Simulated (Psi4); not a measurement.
# C2H6N (SMILES C[N]C) at UOMP2/def2-SVPD (density fitting for correlation)

What is the energy change on altering one bond length of C2H6N at UOMP2/def2-SVPD (density fitting for correlation)? 

The results are computed with Psi4 1.11.

**1. The structure to begin with**

C2H6N: 9 atoms, total charge 0, spin state doublet. As SMILES, `C[N]C`. Geometry: relaxed at PBE0-D4/def2-TZVP.

Bond lengths: C1–N2 1.427 Å, N2–C3 1.427 Å, C1–H4 1.102 Å, C1–H5 1.091 Å, C1–H6 1.102 Å, C3–H7 1.102 Å, C3–H8 1.091 Å, C3–H9 1.102 Å. Some angles: C1–N2–C3 111.8°, N2–C1–H4 111.2°, N2–C1–H5 110.8°, N2–C1–H6 111.2°, N2–C3–H7 111.1°, N2–C3–H8 110.8°, N2–C3–H9 111.3°, H4–C1–H5 108.7°, H4–C1–H6 106.1°, H5–C1–H6 108.7°.

**2. A single-point energy at UOMP2/def2-SVPD (density fitting for correlation)**

The input, c2h6n.in:

```
memory 1600 MB

molecule {
  0 2
  C
  N 1 R2
  C 2 R3 1 A3
  H 1 R4 2 A4 3 D4
  H 1 R5 4 A5 2 D5
  H 1 R6 5 A6 4 D6
  H 3 R7 2 A7 1 D7
  H 3 R8 7 A8 2 D8
  H 3 R9 8 A9 7 D9

  R2 = 1.427281
  R3 = 1.427252
  A3 = 111.76055
  R4 = 1.101641
  A4 = 111.22743
  D4 = -58.86048
  R5 = 1.090905
  A5 = 108.71682
  D5 = 122.237
  R6 = 1.101651
  A6 = 108.71624
  D6 = -115.03217
  R7 = 1.101743
  A7 = 111.13739
  D7 = 59.69295
  R8 = 1.090883
  A8 = 108.67114
  D8 = -122.14217
  R9 = 1.101599
  A9 = 108.75749
  D9 = 115.02851
  symmetry c1
  no_reorient
  no_com
}

set {
  basis def2-SVPD
  reference uhf
  puream true
  e_convergence 1e-09
  d_convergence 1e-08
  scf_type pk
  num_frozen_docc 3
  maxiter 200
}

e = energy("omp2")
```

On the command line:

```bash
$ psi4 -n 1 c2h6n.in c2h6n.out
```

c2h6n.out:

```text
Psi4 1.11 release

   => Loading Basis Set <=

    Name: DEF2-SVPD
    Role: ORBITAL
    Keyword: BASIS

         ---------------------------------------------------------
                                   SCF
                              UHF Reference
                        1 Threads,   1525 MiB Core
         ---------------------------------------------------------

  ==> Geometry <==

    Molecular point group: c1
    Full point group: C1

    Geometry (in Angstrom), charge = 0, multiplicity = 2:

[... 89 lines left out ...]
   @UHF iter   2:  -133.51681572106963   -8.85750e-02   1.42573e-03 ADIIS/DIIS
[... 6 lines left out ...]
   @UHF iter   9:  -133.53665025632901   -3.50742e-07   1.22033e-06 DIIS
[... 6 lines left out ...]
  Energy and wave function converged.
[... 50 lines left out ...]
  @UHF Final Energy:  -133.53665029315752
[... 32 lines left out ...]
 Dipole Z            :          1.0455656           -1.4354197           -0.3898541
[... 132 lines left out ...]
  RMS_MOGRAD_CONVERGENCE        => (empty)
[... 53 lines left out ...]
	DF-SOS-MP2 Total Energy (a.u.)     :  -133.98349246077069
[... 40 lines left out ...]
	DF-MP2 Total Energy (a.u.)         :  -133.98807029192943
[... 2 lines left out ...]
	=======================================================================
	================ DF-OMP2 FINAL RESULTS ================================
	=======================================================================
	Nuclear Repulsion Energy (a.u.)    :    77.20513561960799
	DF-HF Energy (a.u.)                :  -133.53665029315752
	REF Energy (a.u.)                  :  -133.52884741160710
	DF-SCS-OMP2 Total Energy (a.u.)    :  -133.98756405721321
	DF-SOS-OMP2 Total Energy (a.u.)    :  -133.95204451460523
	DF-SCS(N)-OMP2 Total Energy (a.u.) :  -133.71639059657713
	DF-OMP2 Correlation Energy (a.u.)  :    -0.45141999855218
	Edfomp2 - Eref (a.u.)              :    -0.45922288010260
	DF-OMP2 Total Energy (a.u.)        :  -133.98807029170970
	=======================================================================

	total time  =         42 seconds =       0.70 minutes

    Psi4 run time: 0:00:45.43
```

Wall time 47 s (1 thread of AMD EPYC 7B13 (Zen 3), shared host); peak memory 0.44 GiB.

**3. The distorted shape, same level**

The input, c2h6n_ase.py:

```python
import numpy as np
from ase.calculators.psi4 import Psi4
from ase import Atoms

atoms = Atoms(['C', 'N', 'C', 'H', 'H', 'H', 'H', 'H', 'H'], positions=[
    [-0.294172, 0.751420, -0.894328],
    [0.392428, -0.491080, -0.746328],
    [0.249428, -1.020980, 0.571172],
    [-1.369372, 0.640820, -0.681428],
    [-0.175972, 1.140720, -1.906528],
    [0.082128, 1.501720, -0.180828],
    [-0.810572, -1.193380, 0.817172],
    [0.788628, -1.964180, 0.669472],
    [0.684000, -0.210600, 1.442500],
])
calc = Psi4(atoms=atoms, method='omp2', basis='def2-SVPD', memory='1600MB', num_threads=1, charge=0, multiplicity=2, label='calc', reference='uhf')
calc.psi4.set_options({'puream': True, 'e_convergence': 1e-09, 'd_convergence': 1e-08, 'scf_type': 'pk', 'num_frozen_docc': 3, 'maxiter': 200})
atoms.calc = calc

print(f'energy: {atoms.get_potential_energy():.6f} eV')
```

On the command line:

```bash
$ python c2h6n_ase.py
```

calc.dat:

```text
=> Loading Basis Set <=

    Name: DEF2-SVPD
    Role: ORBITAL
    Keyword: BASIS

         ---------------------------------------------------------
                                   SCF
                              UHF Reference
                        1 Threads,   1525 MiB Core
         ---------------------------------------------------------

  ==> Geometry <==

    Molecular point group: c1
    Full point group: C1

    Geometry (in Angstrom), charge = 0, multiplicity = 2:

[... 93 lines left out ...]
   @UHF iter   6:  -133.52315006222952   -7.50024e-05   2.86819e-05 DIIS
[... 7 lines left out ...]
   @UHF iter  14:  -133.52317505416309   -8.37781e-09   1.85004e-07 DIIS
[... 10 lines left out ...]
   @S^2 Observed:                7.655003774E-01
[... 51 lines left out ...]
    Total Energy =                       -133.5231750558810973
[... 104 lines left out ...]
  MBIS_D_CONVERGENCE            => (empty)
[... 106 lines left out ...]
	DF-SCS-MP2 Total Energy (a.u.)     :  -133.97182226425574
[... 41 lines left out ...]
	DF-MP2 Total Energy (a.u.)         :  -133.97737106980333
[... 2 lines left out ...]
	=======================================================================
	================ DF-OMP2 FINAL RESULTS ================================
	=======================================================================
	Nuclear Repulsion Energy (a.u.)    :    76.64050097801443
	DF-HF Energy (a.u.)                :  -133.52317505588110
	REF Energy (a.u.)                  :  -133.51474114762897
	DF-SCS-OMP2 Total Energy (a.u.)    :  -133.97694179720082
	DF-SOS-OMP2 Total Energy (a.u.)    :  -133.94118977526338
	DF-SCS(N)-OMP2 Total Energy (a.u.) :  -133.70351182345865
	DF-OMP2 Correlation Energy (a.u.)  :    -0.45419601370551
	Edfomp2 - Eref (a.u.)              :    -0.46262992195764
	DF-OMP2 Total Energy (a.u.)        :  -133.97737106958661
	=======================================================================

	total time  =         51 seconds =       0.85 minutes
```

The script printed:

```text
energy: -3645.709963 eV
```

Wall time 57 s (1 thread of AMD EPYC 7B13 (Zen 3), shared host); peak memory 0.46 GiB.

**4. Outcome**

Level: UOMP2/def2-SVPD (density fitting for correlation), 3 core orbitals frozen.

| quantity | value |
| --- | --- |
| first shape: total energy | -133.98807 Eh |
| first shape: HOMO energy (Hartree–Fock orbitals) (highest over α and β) | -10.72 eV |
| first shape: LUMO energy (Hartree–Fock orbitals) (lowest over α and β) | 2.77 eV |
| first shape: correlation energy (3 core orbitals frozen) | -451.4 mEh |
| first shape: ⟨S²⟩ | 0.763 |
| distorted shape: total energy | -133.97737 Eh |
| distorted shape: HOMO energy (Hartree–Fock orbitals) (highest over α and β) | -10.75 eV |
| distorted shape: LUMO energy (Hartree–Fock orbitals) (lowest over α and β) | 2.75 eV |
| distorted shape: correlation energy (3 core orbitals frozen) | -454.2 mEh |
| distorted shape: ⟨S²⟩ | 0.765 |
| energy change with the C3–H9 bond stretched from 1.102 to 1.267 Å | 0.291 eV |

With the C3–H9 bond stretched from 1.102 to 1.267 Å the energy rises by 0.29 eV (28.1 kJ/mol). The first shape isn't relaxed at this level, so the change isn't measured from a minimum.
